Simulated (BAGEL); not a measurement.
# One shape, several levels: doublet SiHF+

Aim: a comparison of 5 runs (ROHF/6-31G*, UHF/6-31G*, ROHF/def2-TZVPPD, CASPT2(11,9)/6-31G*, FCI/STO-3G) of doublet SiHF+. 

The calculation is run with BAGEL 1.2.2.

2 further runs of the same task are left out: 2 set aside as unsound or not needed.

## 1. Starting point

SiHF+: 3 atoms, total charge +1, spin state doublet. SMILES of the parent species: `F[SiH]`. Geometry: relaxed at PBE0-D4/def2-TZVP. That shape belongs to the parent species and isn't relaxed for this state.

Bond lengths: F1–Si2 1.612 Å, Si2–H3 1.541 Å. Angles: F1–Si2–H3 96.3°.

## 2. A single-point energy at ROHF/6-31G(d) (density fitting with qzvpp-jkfit, spherical functions) (run 1)

File job.json:

```json
{ "bagel": [

{
  "title": "molecule",
  "basis": "6-31gs.json",
  "df_basis": "qzvpp-jkfit",
  "angstrom": true,
  "geometry": [
    { "atom": "F", "xyz": [      -1.090200,       0.024400,      -0.602300 ] },
    { "atom": "Si", "xyz": [       0.186800,       0.629400,       0.173800 ] },
    { "atom": "H", "xyz": [       0.892400,      -0.718600,       0.415300 ] }
  ]
},

{
  "title": "rohf",
  "charge": 1,
  "nopen": 1
},

{
  "title": "print",
  "file": "orbitals.molden",
  "orbitals": true
}

]}
```

The basis set 6-31G* is read from a file made from the Basis Set Exchange's data (not shown).

Run with:

```console
$ BAGEL_NUM_THREADS=1 BAGEL job.json > job.out
```

Standard output:

```text
* using 1 threads per process

  ===============================================================
  ===============================================================

  *** Geometry ***

  { "atom" : "F", "xyz" : [     -2.060179,      0.046109,     -1.138182 ] },
  { "atom" : "Si", "xyz" : [      0.353001,      1.189394,      0.328434 ] },
  { "atom" : "H", "xyz" : [      1.686392,     -1.357957,      0.784803 ] },

  Number of auxiliary basis functions:      223

  Since a DF basis is specified, we compute 2- and 3-index integrals:
    o Being stored without compression. Storage requirement is 0.002 GB

  Number of basis functions:       34
  Number of electrons      :       24

    * METHOD: MOLECULE                             0.03

  *** Open-shell HF ***

  === Nuclear Repulsion ===
    48.1945753490

      * DIIS with orbital gradients will be used.

  === ROHF iteration (6-31gs.json) ===
      0       -388.44914849          0.07360610           0.01
      1       -388.53383904          0.05671263           0.01
      2       -388.56990115          0.03856117           0.01
      3       -388.60208722          0.00234711           0.01
      4       -388.60285328          0.00141200           0.01
      5       -388.60327836          0.00065372           0.01
      6       -388.60342544          0.00012851           0.01
      7       -388.60353109          0.00005028           0.01
      8       -388.60353325          0.00001415           0.01
      9       -388.60353320          0.00000476           0.01
     10       -388.60353482          0.00000161           0.01
     11       -388.60353479          0.00000095           0.01
     12       -388.60353482          0.00000028           0.01
     13       -388.60353476          0.00000008           0.01
     14       -388.60353477          0.00000002           0.01
     15       -388.60353478          0.00000001           0.01
    * SCF iteration converged.

    * S^2 (ROHF) is 0.7500

    * Permanent dipole moment:
           (   -1.448824,    -0.786315,    -0.891652) a.u.

    * METHOD: ROHF                                 0.15

    * METHOD: PRINT                                0.00

  ===============================================================
```

Wall time 0.34 s (1 thread of Arm Neoverse V2, shared host).

## 3. A single-point energy at UHF/6-31G(d) (density fitting with qzvpp-jkfit, spherical functions) (run 2)

File input.json:

```json
{ "bagel": [

{
  "title": "molecule",
  "basis": "6-31gs.json",
  "df_basis": "qzvpp-jkfit",
  "angstrom": true,
  "geometry": [
    { "atom": "F", "xyz": [      -1.090200,       0.024400,      -0.602300 ] },
    { "atom": "Si", "xyz": [       0.186800,       0.629400,       0.173800 ] },
    { "atom": "H", "xyz": [       0.892400,      -0.718600,       0.415300 ] }
  ]
},

{
  "title": "uhf",
  "charge": 1,
  "nopen": 1
},

{
  "title": "print",
  "file": "orbitals.molden",
  "orbitals": true
}

]}
```

The basis set 6-31G* is read from a file made from the Basis Set Exchange's data (not shown).

Run with:

```console
$ BAGEL_NUM_THREADS=1 BAGEL input.json > input.out
```

Standard output:

```text
* using 1 threads per process

  ===============================================================
  ===============================================================

  *** Geometry ***

  { "atom" : "F", "xyz" : [     -2.060179,      0.046109,     -1.138182 ] },
  { "atom" : "Si", "xyz" : [      0.353001,      1.189394,      0.328434 ] },
  { "atom" : "H", "xyz" : [      1.686392,     -1.357957,      0.784803 ] },

  Number of auxiliary basis functions:      223

  Since a DF basis is specified, we compute 2- and 3-index integrals:
    o Being stored without compression. Storage requirement is 0.002 GB

  Number of basis functions:       34
  Number of electrons      :       24

    * METHOD: MOLECULE                             0.03

  *** Open-shell HF ***

  === Nuclear Repulsion ===
    48.1945753490

      * DIIS with orbital gradients will be used.

  === UHF iteration (6-31gs.json) ===
      0       -388.44914849          0.07360610           0.01
      1       -388.53909356          0.05653213           0.01
      2       -388.57621711          0.03830430           0.01
      3       -388.60766649          0.00159727           0.01
      4       -388.60817321          0.00054443           0.01
      5       -388.60824451          0.00019810           0.01
      6       -388.60825313          0.00004594           0.01
      7       -388.60825402          0.00002322           0.01
      8       -388.60825446          0.00001001           0.01
      9       -388.60825455          0.00000480           0.01
     10       -388.60825457          0.00000243           0.01
     11       -388.60825457          0.00000080           0.01
     12       -388.60825457          0.00000027           0.01
     13       -388.60825457          0.00000009           0.01
     14       -388.60825457          0.00000003           0.01
     15       -388.60825457          0.00000002           0.01
     16       -388.60825457          0.00000001           0.01
    * SCF iteration converged.

    * S^2 (UHF) is 0.7739

    * Permanent dipole moment:
           (   -1.443605,    -0.726030,    -0.882042) a.u.

    * METHOD: UHF                                  0.16

    * METHOD: PRINT                                0.00

  ===============================================================
```

Run time: 0.36 s. Hardware: 1 thread of Arm Neoverse V2, shared host.

Runs 3 to 4 aren't shown in full; the table further down has their settings and results.

## 4. The energy at FCI/STO-3G (density fitting with qzvpp-jkfit) (run 5)

File job.json:

```json
{ "bagel": [

{
  "title": "molecule",
  "basis": "sto-3g",
  "df_basis": "qzvpp-jkfit",
  "angstrom": "true",
  "geometry": [
    { "atom": "F", "xyz": [      -1.090200,       0.024400,      -0.602300 ] },
    { "atom": "Si", "xyz": [       0.186800,       0.629400,       0.173800 ] },
    { "atom": "H", "xyz": [       0.892400,      -0.718600,       0.415300 ] }
  ]
},

{
  "title": "hf",
  "charge": 2
},

{
  "title": "fci",
  "nstate": 1,
  "charge": 1,
  "ncore": 6,
  "nspin": 1
}

]}
```

Run with:

```console
$ BAGEL_NUM_THREADS=1 BAGEL job.json > job.out
```

Standard output:

```text
* using 1 threads per process

  ===============================================================
  ===============================================================

  *** Geometry ***

  { "atom" : "F", "xyz" : [     -2.060179,      0.046109,     -1.138182 ] },
  { "atom" : "Si", "xyz" : [      0.353001,      1.189394,      0.328434 ] },
  { "atom" : "H", "xyz" : [      1.686392,     -1.357957,      0.784803 ] },

  Number of auxiliary basis functions:      223

  Since a DF basis is specified, we compute 2- and 3-index integrals:
    o Being stored without compression. Storage requirement is 0.000 GB

  Number of basis functions:       15
  Number of electrons      :       24

    * METHOD: MOLECULE                             0.03

  *** RHF ***

[... 11 lines left out ...]
    * SCF iteration converged.
[... 1 line left out ...]
    * Permanent dipole moment:
[... 47 lines left out ...]
     * ci vector, state   0, <S^2> = 0.7500
       22222a...    -0.9358594935
       22b22aa..     0.1215350475
       22ba22a..    -0.0858290235
       22a22ab..    -0.0812203142
       22aa22b..     0.0666793606
       22.22a2..    -0.0633652895
       2222ab..a    -0.0589330453
       2222ba..a    -0.0564254128

    * METHOD: FCI                                  0.24

  ===============================================================
```

Wall time 0.48 s (1 thread of Arm Neoverse V2, shared host).

## 5. The series

```
run                                                                        level  iteration cap  active rule  energy (Eh)   ⟨S²⟩  wall time
  1          ROHF/6-31G* (density fitting with qzvpp-jkfit, spherical functions)              –            –  -388.603535  0.750     0.34 s
  2           UHF/6-31G* (density fitting with qzvpp-jkfit, spherical functions)              –            –  -388.608255  0.774     0.36 s
  3                          ROHF/def2-TZVPPD (density fitting with qzvpp-jkfit)              –            –  -388.683466  0.750      1.1 s
  4  CASPT2(11,9)/6-31G* (density fitting with qzvpp-jkfit, spherical functions)            200      valence  -388.830318      –       11 s
  5                                FCI/STO-3G (density fitting with qzvpp-jkfit)              –            –  -384.039167      –     0.48 s
```

## 6. What came out

| quantity | value |
| --- | --- |
| run 5: total energy | -384.03917 Eh |

In run 5 the basis is minimal, so the values are rough. All runs together took 13 s, the longest 11 s.
